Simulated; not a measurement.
**BCCD(T)/ANO-RCC-VTZP (sfX2C, density fitting with def2-universal-jkfit, cc-pVDZ-rifit for correlation) run of ClNa (SMILES [Na][Cl])**

Aim: the vertical electron affinity of ClNa at BCCD(T)/ANO-RCC-VTZP (sfX2C, density fitting with def2-universal-jkfit, cc-pVDZ-rifit for correlation), from 2 runs. 

The calculation is run with an electronic-structure code.

### Step 1. The system as given

ClNa has 2 atoms, charge 0, and is taken as a singlet. SMILES: `[Na][Cl]`. The shape is that of a PBE0-D4/def2-TZVP optimisation.

Bond lengths: Na1–Cl2 2.358 Å.

### Step 2. Energy and gradient at BCCD(T)/ANO-RCC-VTZP (sfX2C, density fitting with def2-universal-jkfit, cc-pVDZ-rifit for correlation)

job.yaml reads:

```yaml
basis:
  gaussian:
    orbitals: ANO-RCC-VTZP
    fitting: {mean_field: def2-universal-jkfit, correlation: cc-pVDZ-rifit.json}
crystal:
  periodic: [false, false, false]
  atoms:
    - {symbol: Na, position_ang: [-0.989600, 0.304100, -0.517000]}
    - {symbol: Cl, position_ang: [1.019100, -0.364200, 0.521000]}
correlation: {method: bccd_t}
output: {forces: true, orbitals: {seedname: orbitals}}
```

The run is started by

```console
dft run job.yaml --threads 1 --pin off --max-ram 2610MiB --events-out events.jsonl --progress --plain --runs-dir runs
```

Log (excerpt; [...] marks lines left out):

```text
Warning: RAYON_NUM_THREADS=1 ignored (pool sized by the plan → 1); use --threads N
Functional definition: HF
  name "HF"
[...]
240 factors; integrals over basis functions are off by at most 2.9e-1 eV
152 factors; integrals over basis functions are off by at most 8.7e-1 eV
[...]
mean field -16954.73091411 eV, -623.0748687641 hartree, gradient 2.4e-6 eV, S^2 0.000000; 0 other end points of the search recorded, 0 dependent functions left out
6 core orbitals not correlated: weight in the atoms' cores, before any rotation towards them, 1.000 or more for the frozen orbitals, at most 0.000 for the correlated occupied ones
reference -16954.73091411 eV, -623.0748687641 hartree; 8, 8 occupied and 54, 54 virtual orbitals, 152 factors
second order -11.03313749 eV of doubles, -0.00000000 eV of singles
cycle   1  -11.40561996 eV  change   -3.7e-1 eV  update   4.5e-2
[...]
cycle  10  -11.57702453 eV  change   -8.8e-7 eV  update   4.4e-6
perturbative correction -0.29627980 eV, -0.0108880818 hartree
[...]
Total energy: -16966.60421844 eV, -623.5112046502 hartree
Relativity: scalar
Atom 0 at    -0.989600     0.304100    -0.517000 Å, force    -0.158740     0.052813    -0.082029 eV/Å
Atom 1 at     1.019100    -0.364200     0.521000 Å, force     0.158741    -0.052813     0.082030 eV/Å
Dipole moment:    -1.619086     0.538674    -0.836666 e Å
```

Run time: 5.4 s. Hardware: 1 thread of Intel Xeon Platinum 8488C (Sapphire Rapids), shared host.

### Step 3. The doublet anion, same level

job.yaml: that of step 2 with these lines changed.

```diff
@@ -10,2 +10,4 @@
 correlation: {method: bccd_t}
+magnetization: {spin_polarized: false, initial_magnetization: 1}
 output: {forces: true, orbitals: {seedname: orbitals}}
+total_charge: -1
```

The run is started by

```console
dft run job.yaml --threads 1 --pin off --max-ram 2610MiB --events-out events.jsonl --progress --plain --runs-dir runs
```

Log (excerpt; [...] marks lines left out):

```text
Warning: RAYON_NUM_THREADS=1 ignored (pool sized by the plan → 1); use --threads N
Functional definition: HF
  name "HF"
[...]
240 factors; integrals over basis functions are off by at most 2.9e-1 eV
152 factors; integrals over basis functions are off by at most 8.7e-1 eV
[...]
mean field -16955.20624407 eV, -623.0923368180 hartree, gradient 2.2e-6 eV, S^2 0.750000; 4 other end points of the search recorded, 0 dependent functions left out
[...]
determinant -16955.20624407 eV, -623.0923368180 hartree, with singles and doubles -16966.87180029 eV, -623.5210381020 hartree
determinant -16953.72799241 eV, -623.0380120715 hartree, with singles and doubles -16965.38270276 eV, -623.4663147772 hartree
determinant -16952.67764038 eV, -622.9994123463 hartree, with singles and doubles -16964.49914380 eV, -623.4338445840 hartree
6 core orbitals not correlated: weight in the atoms' cores, before any rotation towards them, 1.000 or more for the frozen orbitals, at most 0.000 for the correlated occupied ones
reference -16955.20624407 eV, -623.0923368180 hartree; 9, 8 occupied and 53, 54 virtual orbitals, 152 factors
second order -11.10599523 eV of doubles, -0.00056263 eV of singles
cycle   1  -11.66141421 eV  change    4.1e-3 eV  update   1.8e-3
[...]
cycle   9  -11.66101310 eV  change    7.7e-8 eV  update   3.3e-7
perturbative correction -0.30245649 eV, -0.0111150709 hartree
[...]
Total energy: -16967.16971366 eV, -623.5319862163 hartree
Relativity: scalar
Atom 0 at    -0.989600     0.304100    -0.517000 Å, force    -0.797675     0.265388    -0.412200 eV/Å
Atom 1 at     1.019100    -0.364200     0.521000 Å, force     0.797675    -0.265388     0.412200 eV/Å
Dipole moment:     0.626611    -0.208475     0.323802 e Å
```

Wall time 24 s (1 thread of Intel Xeon Platinum 8488C (Sapphire Rapids), shared host); peak memory 0.35 GiB.

### Step 4. Outcome

Level: BCCD(T)/ANO-RCC-VTZP (sfX2C, density fitting with def2-universal-jkfit, cc-pVDZ-rifit for correlation), 6 core orbitals frozen.

| quantity | value |
| --- | --- |
| singlet ClNa: total energy | -623.51120 Eh |
| singlet ClNa: dipole moment (correlated density) | 9.13 D |
| singlet ClNa: HOMO energy (Hartree–Fock orbitals) | -9.63 eV |
| singlet ClNa: LUMO energy (Hartree–Fock orbitals) | -0.40 eV |
| singlet ClNa: HOMO–LUMO gap (Hartree–Fock orbitals) | 9.23 eV |
| singlet ClNa: correlation energy (6 core orbitals frozen) | -436.3 mEh |
| singlet ClNa: (T) correction | -10.89 mEh |
| singlet ClNa: T1 diagnostic | 0.006 |
| singlet ClNa: largest force on an atom | 0.186 eV/Å |
| doublet anion: total energy | -623.53199 Eh |
| doublet anion: correlation energy (6 core orbitals frozen) | -439.6 mEh |
| doublet anion: (T) correction | -11.12 mEh |
| doublet anion: ⟨S²⟩ | 0.750 |
| doublet anion: T1 diagnostic | 0.009 |
| doublet anion: largest force on an atom | 0.936 eV/Å |
| vertical electron affinity (to the doublet anion) | 0.565 eV |

What this shows: At fixed nuclei the extra electron is bound by 0.57 eV (13.0 kcal/mol). The basis has no diffuse functions, so the error can pass this value. The triples (singlet ClNa) make up 2.5 % of the correlation energy. The triples (doublet anion) make up 2.5 % of the correlation energy. 
